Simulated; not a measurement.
# C5H8 (spiropentane): HF/cc-pVDZ

Aim: the energy change on altering one bond length of C5H8 (spiropentane) at HF/cc-pVDZ, from 2 runs. 

The calculation is run with an electronic-structure code.

24 further runs of the same task are left out: 24 set aside as unsound or not needed. Runs told in other sessions of the task aren't counted.

## (1) The system as given

The species is C5H8 (13 atoms), meant as a singlet with charge 0. SMILES: `C1CC12CC2`. Geometry: relaxed at PBE0-D4/def2-TZVP.

Bond lengths: C1–C2 1.518 Å, C1–C3 1.473 Å, C2–C3 1.473 Å, C3–C4 1.473 Å, C3–C5 1.473 Å, C4–C5 1.518 Å, C1–H6 1.084 Å, C1–H7 1.084 Å, C2–H8 1.084 Å, C2–H9 1.084 Å, C4–H10 1.084 Å, C4–H11 1.084 Å, C5–H12 1.084 Å, C5–H13 1.084 Å. Some angles: C1–C2–C3 59.0°, C2–C1–C3 59.0°, C1–C3–C2 62.0°, C1–C3–C4 137.3°, C1–C3–C5 137.3°, C2–C3–C4 137.3°, C2–C3–C5 137.3°, C4–C3–C5 62.0°, C3–C4–C5 59.0°, C3–C5–C4 59.0°.

## (2) The energy at HF/cc-pVDZ

Input file job.yaml:

```yaml
crystal:
  periodic: [false, false, false]
  atoms:
    - {symbol: C, position_ang: [-0.628060, 0.286420, 1.300910]}
    - {symbol: C, position_ang: [-1.017930, -0.940960, 0.497180]}
    - {symbol: C, position_ang: [0.000000, 0.000020, 0.000010]}
    - {symbol: C, position_ang: [1.364390, -0.073670, -0.549380]}
    - {symbol: C, position_ang: [0.281610, 0.728210, -1.248690]}
    - {symbol: H, position_ang: [-0.044530, 0.131660, 2.201560]}
    - {symbol: H, position_ang: [-1.346770, 1.096080, 1.360470]}
    - {symbol: H, position_ang: [-1.994280, -0.942410, 0.025600]}
    - {symbol: H, position_ang: [-0.692030, -1.906820, 0.866690]}
    - {symbol: H, position_ang: [1.684080, -0.998620, -1.016190]}
    - {symbol: H, position_ang: [2.153040, 0.477550, -0.049550]}
    - {symbol: H, position_ang: [-0.114270, 0.333180, -2.177600]}
    - {symbol: H, position_ang: [0.354750, 1.809360, -1.211000]}
basis:
  gaussian:
    orbitals: cc-pVDZ
hamiltonian:
  xc: hf
accuracy: high
output: {orbitals: {seedname: orbitals}}
```

The run is started by

```sh
dft run job.yaml --threads 1 --pin off --max-ram 3480MiB --events-out events.jsonl --progress --plain --runs-dir runs
```

The program printed:

```text
Warning: RAYON_NUM_THREADS=1 ignored (pool sized by the plan → 1); use --threads N
Functional definition: HF
  name "HF"
  exchange = exact_x
  correlation = 0
2686 factors; integrals over basis functions are off by at most 3.4e-9 eV
mean field evaluation 1: about -5274.0599 eV, gradient 3.0e1 eV
mean field evaluation 2: about -5274.2964 eV, gradient 3.0e1 eV
mean field evaluation 4: about -5277.0781 eV, gradient 4.0e0 eV
mean field evaluation 8: about -5277.1233 eV, gradient 6.0e-5 eV
mean field -5277.12333356 eV, -193.9307055456 hartree, gradient 1.1e-8 eV, S^2 0.000000; 0 other end points of the search recorded, 0 dependent functions left out
reference -5277.12333356 eV, -193.9307055456 hartree; 19, 19 occupied and 91, 91 virtual orbitals, 2686 factors
Total energy: -5277.12333356 eV, -193.9307055456 hartree
```

Wall time 5.1 s (1 thread of Arm Neoverse V2, shared host); peak memory 0.37 GiB.

## (3) The distorted shape at the same level

Input file run.yaml:

```yaml
crystal:
  periodic: [false, false, false]
  atoms:
    - {symbol: C, position_ang: [-0.139894, 0.287145, 1.536696]}
    - {symbol: C, position_ang: [-0.529764, -0.940235, 0.732966]}
    - {symbol: C, position_ang: [0.488166, 0.000745, 0.235796]}
    - {symbol: C, position_ang: [1.852556, -0.072945, -0.313594]}
    - {symbol: C, position_ang: [0.769776, 0.728935, -1.012904]}
    - {symbol: H, position_ang: [0.443636, 0.132385, 2.437346]}
    - {symbol: H, position_ang: [-0.858604, 1.096805, 1.596256]}
    - {symbol: H, position_ang: [-1.994280, -0.942410, 0.025600]}
    - {symbol: H, position_ang: [-0.203864, -1.906095, 1.102476]}
    - {symbol: H, position_ang: [2.172246, -0.997895, -0.780404]}
    - {symbol: H, position_ang: [2.641206, 0.478275, 0.186236]}
    - {symbol: H, position_ang: [0.373896, 0.333905, -1.941814]}
    - {symbol: H, position_ang: [0.842916, 1.810085, -0.975214]}
basis:
  gaussian:
    orbitals: cc-pVDZ
hamiltonian:
  xc: hf
accuracy: high
output: {orbitals: {seedname: orbitals}}
```

The run is started by

```sh
dft run run.yaml --threads 1 --pin off --max-ram 3480MiB --events-out events.jsonl --progress --plain --runs-dir runs
```

The program printed:

```text
Warning: RAYON_NUM_THREADS=1 ignored (pool sized by the plan → 1); use --threads N
Functional definition: HF
  name "HF"
  exchange = exact_x
  correlation = 0
2685 factors; integrals over basis functions are off by at most 3.3e-9 eV
mean field evaluation 1: about -5271.5662 eV, gradient 3.0e1 eV
mean field evaluation 2: about -5271.8036 eV, gradient 3.0e1 eV
mean field evaluation 4: about -5274.7498 eV, gradient 4.3e0 eV
mean field evaluation 8: about -5274.8091 eV, gradient 2.6e-4 eV
mean field -5274.80906477 eV, -193.8456577364 hartree, gradient 3.0e-8 eV, S^2 0.000000; 0 other end points of the search recorded, 0 dependent functions left out
reference -5274.80906477 eV, -193.8456577364 hartree; 19, 19 occupied and 91, 91 virtual orbitals, 2685 factors
Total energy: -5274.80906477 eV, -193.8456577364 hartree
```

Run time: 5.1 s. Hardware: 1 thread of Arm Neoverse V2, shared host; peak memory 0.38 GiB.

## (4) Outcome

Level: HF/cc-pVDZ.

```
                                                         quantity          value
                                        first shape: total energy  -193.93071 Eh
                                         first shape: HOMO energy      -10.56 eV
                                         first shape: LUMO energy        5.37 eV
                                       first shape: HOMO–LUMO gap       15.93 eV
                                    distorted shape: total energy  -193.84566 Eh
                                     distorted shape: HOMO energy      -10.50 eV
                                     distorted shape: LUMO energy        3.74 eV
                                   distorted shape: HOMO–LUMO gap       14.24 eV
energy change with the C2–H8 bond stretched from 1.084 to 1.626 Å       2.314 eV
```

In words: With the C2–H8 bond stretched from 1.084 to 1.626 Å the energy rises by 2.31 eV (223 kJ/mol). The first shape isn't relaxed at this level, so the change isn't measured from a minimum.
